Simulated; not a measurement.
The gradient vanishes at this geometry of [AlF3]+ (point group D3h).

```xyz
4

Al     0.0015     0.0003     0.0002
F     -1.4206    -0.8783     0.0220
F      0.0102     1.5524    -0.6203
F      1.4089    -0.6745     0.5980
```
Charge +1, spin multiplicity 2.

**Question.** Is this stationary point a minimum or a saddle point for PBE/def2-TZVP, unrestricted? Give the evidence from the Hessian.

**Answer.** Minimum. Vibrational wavenumbers (cm⁻¹): 87, 88, 196, 619, 754, 755. No other multiplicity that converged ends lower. At this point <S²> = 0.75.
